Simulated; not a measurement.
Input:

Input:
```yaml
crystal:
  periodic: [false, false, false]
  atoms:
    - {symbol: N, position_ang: [-0.02699966, 0.15274597, -1.17841921]}
    - {symbol: N, position_ang: [0.06098592, -0.33245251, -0.09505232]}
    - {symbol: O, position_ang: [-0.02973799, 0.15724322, 1.11428760]}
basis:
  gaussian:
    orbitals: STO-3G
total_charge: -1
magnetization: {spin_polarized: true, initial_magnetization: 1}
correlation: {method: ccsd_t, electrons: outside_noble_gas}
```

### Question
Predict the final energy.

### Answer
-181.23136 Eh (CCSD(T)/STO-3G). The basis has 15 functions.

The determinant is spin-contaminated: <S^2> is 1.07 against 0.75 for a pure state.
